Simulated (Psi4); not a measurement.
# SiH3SO (SMILES O[SiH2][S]) at USVWN5/def2-SVPD

Aim: the vertical electron affinity of SiH3SO at USVWN5/def2-SVPD, from 2 runs. 

The calculation is run with Psi4 1.11.

8 further runs of the same task are left out: 8 that didn't finish.

### 1 Starting point

The species is SiH3SO (6 atoms), meant as a doublet with charge 0. SMILES: `O[SiH2][S]`. The shape is that of a PBE0-D4/def2-TZVP optimisation. This is one conformer, not always the lowest.

Bond lengths: O1–Si2 1.639 Å, Si2–S3 2.114 Å, O1–H4 0.959 Å, Si2–H5 1.491 Å, Si2–H6 1.479 Å. Angles: O1–Si2–S3 115.7°, O1–Si2–H5 112.5°, O1–Si2–H6 104.9°, S3–Si2–H5 101.6°, S3–Si2–H6 110.7°, Si2–O1–H4 117.8°, H5–Si2–H6 111.7°.

### 2 Energy and forces at USVWN5/def2-SVPD

input.inp reads:

```
memory 1600 mb

molecule molecule1 {
  0 2
  O     -0.506200    -1.252800     0.071600
  Si     0.267300     0.188600     0.177600
  S     -0.863300     1.879100    -0.400100
  H     -0.970300    -1.452500    -0.743200
  H      1.434000     0.278400    -0.746100
  H      0.680600     0.295200     1.593900
  units angstrom
  symmetry c1
  no_reorient
  no_com
}

set {
  basis def2-SVPD
  reference uks
  puream true
  e_convergence 1e-09
  d_convergence 1e-08
  scf_type pk
  dft_radial_points 99
  dft_spherical_points 590
  maxiter 200
}

energy_value, wavefunction = gradient('scf', dft_functional={"name": "SVWN5", "x_functionals": {"LDA_X": {}}, "c_functionals": {"LDA_C_VWN": {}}}, return_wfn=True)
oeprop(wavefunction, 'DIPOLE', 'QUADRUPOLE', 'LOWDIN_CHARGES')
```

On the command line:

```sh
psi4 -i input.inp -o input.out -n 1
```

input.out:

```text
Psi4 1.11 release

gradient() will perform analytic gradient computation.

   => Loading Basis Set <=

    Name: DEF2-SVPD
    Role: ORBITAL
    Keyword: BASIS

         ---------------------------------------------------------
                                   SCF
                              UKS Reference
                        1 Threads,   1525 MiB Core
         ---------------------------------------------------------

  ==> Geometry <==

    Molecular point group: c1
    Full point group: C1

    Geometry (in Angstrom), charge = 0, multiplicity = 2:

       Center              X                  Y                   Z               Mass
    ------------   -----------------  -----------------  -----------------  -----------------
         O           -0.506200000000    -1.252800000000     0.071600000000    15.994914619570
         SI           0.267300000000     0.188600000000     0.177600000000    27.976926534650
         S           -0.863300000000     1.879100000000    -0.400100000000    31.972071174400
         H           -0.970300000000    -1.452500000000    -0.743200000000     1.007825032230
         H            1.434000000000     0.278400000000    -0.746100000000     1.007825032230
         H            0.680600000000     0.295200000000     1.593900000000     1.007825032230

  Running in c1 symmetry.

  Rotational constants: A =      0.63760  B =      0.10412  C =      0.09336 [cm^-1]
  Rotational constants: A =  19114.89724  B =   3121.29188  C =   2798.83681 [MHz]
  Nuclear repulsion =  143.416103855826407

  Charge       = 0
  Multiplicity = 2
  Electrons    = 41
  Nalpha       = 21
  Nbeta        = 20

  ==> Algorithm <==

  SCF Algorithm Type is PK.
  DIIS enabled.
  MOM disabled.
  Fractional occupation disabled.
  Guess Type is SAD.
  Energy threshold   = 1.00e-09
  Density threshold  = 1.00e-08
  Integral threshold = 1.00e-12

  ==> Primary Basis <==

  Basis Set: DEF2-SVPD
    Blend: DEF2-SVPD
    Number of shells: 42
    Number of basis functions: 98
    Number of Cartesian functions: 104
    Spherical Harmonics?: true
    Max angular momentum: 2

  ==> DFT Potential <==

   => LibXC <=

    Version 7.1.2

   => Composite Functional: SVWN5 <=

    Slater exchange
    Vosko, Wilk & Nusair (VWN5)

    Deriv               =              1
    GGA                 =          FALSE
    Meta                =          FALSE

    Exchange Hybrid     =          FALSE
    MP2 Hybrid          =          FALSE

   => Exchange Functionals <=

    1.0000         XC_LDA_X

   => Correlation Functionals <=

    1.0000     XC_LDA_C_VWN

   => LibXC Density Thresholds  <==

    XC_LDA_C_VWN:  1.00E-15
    XC_LDA_X:  1.00E-15

   => Molecular Quadrature <=

    Radial Scheme          =       TREUTLER
    Pruning Scheme         =           NONE
    Nuclear Scheme         =       TREUTLER

    Blocking Scheme        =         OCTREE
    BS radius alpha        =              1
    Pruning alpha          =              1
    Radial Points          =             99
    Spherical Points       =            590
    Total Points           =         337200
    Total Blocks           =           2482
    Max Points             =            256
    Max Functions          =             96
    Weights Tolerance      =       1.00E-15

  ==> Integral Setup <==

  Using in-core PK algorithm.
   Calculation information:
      Number of atoms:                   6
      Number of AO shells:              42
      Number of primitives:             74
      Number of atomic orbitals:       104
      Number of basis functions:        98

      Integral cutoff                 1.00e-12
      Number of threads:                 1

  Performing in-core PK
  Using 23537052 doubles for integral storage.
  We computed 394588 shell quartets total.
  Whereas there are 408156 unique shell quartets.

  ==> DiskJK: Disk-Based J/K Matrices <==

    J tasked:                  Yes
    K tasked:                   No
    wK tasked:                  No
    Memory [MiB]:              929
    Schwarz Cutoff:          1E-12

  Cached 100.0% of DFT collocation blocks in 0.210 [GiB].

  Minimum eigenvalue in the overlap matrix is 5.1821523220E-04.
  Reciprocal condition number of the overlap matrix is 6.8392094068E-05.
    Using symmetric orthogonalization.

  ==> Pre-Iterations <==

  SCF Guess: Superposition of Atomic Densities via on-the-fly atomic UHF (no occupation information).

   -------------------------
    Irrep   Nso     Nmo
   -------------------------
     A         98      98
   -------------------------
    Total      98      98
   -------------------------

  ==> Iterations <==

                        Total Energy        Delta E     RMS |[F,P]|

   @UKS iter SAD:  -761.10880049241621   -7.61109e+02   0.00000e+00
   @UKS iter   1:  -761.13111785145929   -2.23174e-02   8.00012e-03 DIIS/ADIIS
   @UKS iter   2:  -759.19824956147590    1.93287e+00   2.02694e-02 DIIS/ADIIS
   @UKS iter   3:  -761.30958387611327   -2.11133e+00   3.28196e-03 DIIS/ADIIS
   @UKS iter   4:  -761.34530119853025   -3.57173e-02   2.32460e-03 DIIS/ADIIS
   @UKS iter   5:  -761.38343032035118   -3.81291e-02   8.91183e-04 DIIS/ADIIS
   @UKS iter   6:  -761.39015506762314   -6.72475e-03   1.74465e-04 DIIS/ADIIS
   @UKS iter   7:  -761.39032261514387   -1.67548e-04   6.47777e-05 DIIS
   @UKS iter   8:  -761.39035481968381   -3.22045e-05   1.76011e-05 DIIS
   @UKS iter   9:  -761.39035681778432   -1.99810e-06   5.15012e-06 DIIS
   @UKS iter  10:  -761.39035701601836   -1.98234e-07   1.35435e-06 DIIS
   @UKS iter  11:  -761.39035702729484   -1.12765e-08   3.19252e-07 DIIS
   @UKS iter  12:  -761.39035702795104   -6.56200e-10   1.19065e-07 DIIS
   @UKS iter  13:  -761.39035702805074   -9.97034e-11   2.81785e-08 DIIS
   @UKS iter  14:  -761.39035702805495   -4.20641e-12   1.01454e-08 DIIS
   @UKS iter  15:  -761.39035702805666   -1.70530e-12   2.81380e-09 DIIS
  Energy and wave function converged.

  ==> Post-Iterations <==

   Electrons on quadrature grid:
      Nalpha   =   20.9999996373 ; deviation = -3.627e-07
      Nbeta    =   19.9999996716 ; deviation = -3.284e-07
      Ntotal   =   40.9999993089 ; deviation = -6.911e-07

   @Spin Contamination Metric:   1.753850396E-03
   @S^2 Expected:                7.500000000E-01
   @S^2 Observed:                7.517538504E-01
   @S   Expected:                5.000000000E-01
   @S   Observed:                5.000000000E-01

    Orbital Energies [Eh]
    ---------------------

    Alpha Occupied:

       1A    -87.718153     2A    -65.159117     3A    -18.635981
       4A     -7.664773     5A     -5.731106     6A     -5.721737
       7A     -5.715983     8A     -5.071403     9A     -3.517114
      10A     -3.515799    11A     -3.514452    12A     -0.923394
      13A     -0.661277    14A     -0.532729    15A     -0.433138
      16A     -0.367501    17A     -0.356231    18A     -0.317063
      19A     -0.291017    20A     -0.267422    21A     -0.248551

    Alpha Virtual:

      22A     -0.036895    23A     -0.015455    24A     -0.001016
      25A      0.014663    26A      0.026319    27A      0.041412
      28A      0.049012    29A      0.062978    30A      0.073397
      31A      0.087786    32A      0.094724    33A      0.112543
      34A      0.118761    35A      0.135379    36A      0.149668
      37A      0.153260    38A      0.168035    39A      0.192357
      40A      0.204913    41A      0.222165    42A      0.233468
      43A      0.239653    44A      0.262331    45A      0.267653
      46A      0.274793    47A      0.286739    48A      0.306620
      49A      0.314805    50A      0.340469    51A      0.365381
      52A      0.375498    53A      0.386359    54A      0.390256
      55A      0.423648    56A      0.451540    57A      0.495982
      58A      0.521825    59A      0.525399    60A      0.541545
      61A      0.554167    62A      0.605485    63A      0.623119
      64A      0.650189    65A      0.675714    66A      0.719470
      67A      0.734670    68A      0.754769    69A      0.755710
      70A      0.779432    71A      0.805629    72A      0.820106
      73A      0.872784    74A      0.926406    75A      0.942735
      76A      0.958377    77A      0.968604    78A      1.024250
      79A      1.088670    80A      1.194095    81A      1.240919
      82A      1.283379    83A      1.524780    84A      1.608787
      85A      1.628957    86A      1.701397    87A      1.708700
      88A      1.777457    89A      1.788241    90A      1.946371
      91A      2.014442    92A      2.177958    93A      2.232050
      94A      2.746661    95A      2.835346    96A      2.915194
      97A      3.077682    98A      3.752706

    Beta Occupied:

       1A    -87.713749     2A    -65.159226     3A    -18.636047
       4A     -7.659638     5A     -5.720097     6A     -5.717831
       7A     -5.712059     8A     -5.071500     9A     -3.517289
      10A     -3.515925    11A     -3.514482    12A     -0.923425
      13A     -0.638016    14A     -0.529724    15A     -0.426895
      16A     -0.364278    17A     -0.351270    18A     -0.308636
      19A     -0.282904    20A     -0.235586

    Beta Virtual:

      21A     -0.227669    22A     -0.035023    23A     -0.010912
      24A      0.002723    25A      0.016303    26A      0.032090
      27A      0.043972    28A      0.053836    29A      0.065871
      30A      0.076747    31A      0.092733    32A      0.098229
      33A      0.117289    34A      0.124131    35A      0.137513
      36A      0.157404    37A      0.161215    38A      0.171036
      39A      0.194694    40A      0.206277    41A      0.225954
      42A      0.237121    43A      0.243744    44A      0.266041
      45A      0.274204    46A      0.279982    47A      0.289190
      48A      0.308792    49A      0.317870    50A      0.343189
      51A      0.368690    52A      0.377856    53A      0.389971
      54A      0.392450    55A      0.426164    56A      0.455537
      57A      0.497764    58A      0.524001    59A      0.529660
      60A      0.543735    61A      0.556615    62A      0.608495
      63A      0.628178    64A      0.659051    65A      0.681405
      66A      0.722276    67A      0.739787    68A      0.784545
      69A      0.786752    70A      0.802797    71A      0.810736
      72A      0.827895    73A      0.880615    74A      0.935213
      75A      0.950909    76A      0.972109    77A      0.990398
      78A      1.033317    79A      1.092890    80A      1.200285
      81A      1.247018    82A      1.286029    83A      1.527295
      84A      1.615657    85A      1.633860    86A      1.703632
      87A      1.714561    88A      1.782964    89A      1.794770
      90A      1.947094    91A      2.022420    92A      2.183489
      93A      2.234628    94A      2.746690    95A      2.835369
      96A      2.915156    97A      3.077757    98A      3.752680

    Final Occupation by Irrep:
              A
    DOCC [    20 ]
    SOCC [     1 ]
    NA   [    21 ]
    NB   [    20 ]

  @UKS Final Energy:  -761.39035702805666

   => Energetics <=

    Nuclear Repulsion Energy =            143.4161038558264067
    One-Electron Energy =               -1341.1499867690338306
    Two-Electron Energy =                 489.4840245819007123
    DFT Exchange-Correlation Energy =     -53.1404986967498516
    Empirical Dispersion Energy =           0.0000000000000000
    VV10 Nonlocal Energy =                  0.0000000000000000
    Total Energy =                       -761.3903570280566555

  UHF NO Occupations:
  HONO-2 :   19  A 1.9998018
  HONO-1 :   20  A 1.9996187
  HONO-0 :   21  A 1.0000000
  LUNO+0 :   22  A 0.0003813
  LUNO+1 :   23  A 0.0001982
  LUNO+2 :   24  A 0.0001424
  LUNO+3 :   25  A 0.0001295

Computation Completed

Properties will be evaluated at   0.000000,   0.000000,   0.000000 [a0]

Properties computed using the SCF density matrix

 Multipole Moments:

 ------------------------------------------------------------------------------------
     Multipole            Electronic (a.u.)      Nuclear  (a.u.)        Total (a.u.)
 ------------------------------------------------------------------------------------

 L = 1.  Multiply by 2.5417464519 to convert [e a0] to [Debye]
 Dipole X            :         24.6790839          -24.5208972            0.1581867
 Dipole Y            :        -41.5347709           41.2049112           -0.3298596
 Dipole Z            :          5.8242634           -6.1185552           -0.2942919
 Magnitude           :                                                    0.4695084

 ------------------------------------------------------------------------------------

	total time  =         15 seconds =       0.25 minutes

         ------------------------------------------------------------
                                   SCF GRAD
         ------------------------------------------------------------

  ==> Geometry <==

    Molecular point group: c1
    Full point group: C1

    Geometry (in Angstrom), charge = 0, multiplicity = 2:

       Center              X                  Y                   Z               Mass
    ------------   -----------------  -----------------  -----------------  -----------------
         O           -0.506200000000    -1.252800000000     0.071600000000    15.994914619570
         SI           0.267300000000     0.188600000000     0.177600000000    27.976926534650
         S           -0.863300000000     1.879100000000    -0.400100000000    31.972071174400
         H           -0.970300000000    -1.452500000000    -0.743200000000     1.007825032230
         H            1.434000000000     0.278400000000    -0.746100000000     1.007825032230
         H            0.680600000000     0.295200000000     1.593900000000     1.007825032230

  Nuclear repulsion =  143.416103855826407

  ==> Basis Set <==

  Basis Set: DEF2-SVPD
    Blend: DEF2-SVPD
    Number of shells: 42
    Number of basis functions: 98
    Number of Cartesian functions: 104
    Spherical Harmonics?: true
    Max angular momentum: 2

  ==> DirectJKGrad: Integral-Direct SCF Gradients <==

    Gradient:                    1
    J tasked:                  Yes
    K tasked:                   No
    wK tasked:                  No
    Integrals threads:           1
    Schwarz Cutoff:          1E-12

  ==> DFT Potential <==

   => LibXC <=

    Version 7.1.2

   => Composite Functional: SVWN5 <=

    Slater exchange
    Vosko, Wilk & Nusair (VWN5)

    Deriv               =              1
    GGA                 =          FALSE
    Meta                =          FALSE

    Exchange Hybrid     =          FALSE
    MP2 Hybrid          =          FALSE

   => Exchange Functionals <=

    1.0000         XC_LDA_X

   => Correlation Functionals <=

    1.0000     XC_LDA_C_VWN

   => LibXC Density Thresholds  <==

    XC_LDA_C_VWN:  1.00E-15
    XC_LDA_X:  1.00E-15

   => Molecular Quadrature <=

    Radial Scheme          =       TREUTLER
    Pruning Scheme         =           NONE
    Nuclear Scheme         =       TREUTLER

    Blocking Scheme        =         OCTREE
    BS radius alpha        =              1
    Pruning alpha          =              1
    Radial Points          =             99
    Spherical Points       =            590
    Total Points           =         337200
    Total Blocks           =           2482
    Max Points             =            256
    Max Functions          =             96
    Weights Tolerance      =       1.00E-15

  -Total Gradient:
     Atom            X                  Y                   Z
    ------   -----------------  -----------------  -----------------
       1       -0.001221932846     0.010578305435    -0.010096738597
       2        0.005077387766    -0.015685473500     0.000693247232
       3       -0.002811907273     0.001742947108    -0.000436578720
       4        0.007980528477     0.004535914649     0.011898540801
       5       -0.006347809854    -0.000852337274     0.004985065140
       6       -0.002683475680    -0.000348270216    -0.007057782808

	total time  =          3 seconds =       0.05 minutes

Properties will be evaluated at   0.000000,   0.000000,   0.000000 [a0]
OEProp: No title given, name of density matrix used for the following properties is 'SCF alpha density'

 Multipole Moments:

 ------------------------------------------------------------------------------------
     Multipole            Electronic (a.u.)      Nuclear  (a.u.)        Total (a.u.)
 ------------------------------------------------------------------------------------

 L = 1.  Multiply by 2.5417464519 to convert [e a0] to [Debye]
 Dipole X            :         24.6790839          -24.5208972            0.1581867
 Dipole Y            :        -41.5347709           41.2049112           -0.3298596
 Dipole Z            :          5.8242634           -6.1185552           -0.2942919
 Magnitude           :                                                    0.4695084

 L = 2.  Multiply by 1.3450342976 to convert [e a0^2] to [Debye ang]
 Quadrupole XX       :        -90.5169837           65.8355879          -24.6813957
 Quadrupole XY       :         65.8353271          -64.8755891            0.9597380
 Quadrupole XZ       :        -23.1825894           23.7018448            0.5192555
 Quadrupole YY       :       -283.8547118          256.4907206          -27.3639912
 Quadrupole YZ       :         41.0489941          -39.0517805            1.9972135
 Quadrupole ZZ       :        -47.5630718           23.9025865          -23.6604852
 Traceless XX        :         50.1279388          -49.5740438            0.5538950
 Traceless YY        :       -143.2097894          141.0810889           -2.1287005
 Traceless ZZ        :         93.0818506          -91.5070452            1.5748055

 ------------------------------------------------------------------------------------
  Lowdin Charges: (a.u.)
   Center  Symbol    Alpha    Beta     Spin     Total
       1     O     4.15589  4.15836 -0.00247 -0.31425
       2    SI     6.83262  6.74426  0.08835  0.42312
       3     S     8.38176  7.55786  0.82390  0.06038
       4     H     0.53673  0.53689 -0.00016 -0.07363
       5     H     0.55518  0.49617  0.05901 -0.05136
       6     H     0.53782  0.50645  0.03137 -0.04426

  Total alpha = 21.00000, Total beta = 20.00000, Total charge =  0.00000

    Psi4 run time: 0:00:17.33
```

It took 18 s on 1 thread of AMD EPYC 9R45 (Zen 5), shared host; peak memory 0.61 GiB.

[end of part 1 of 2]
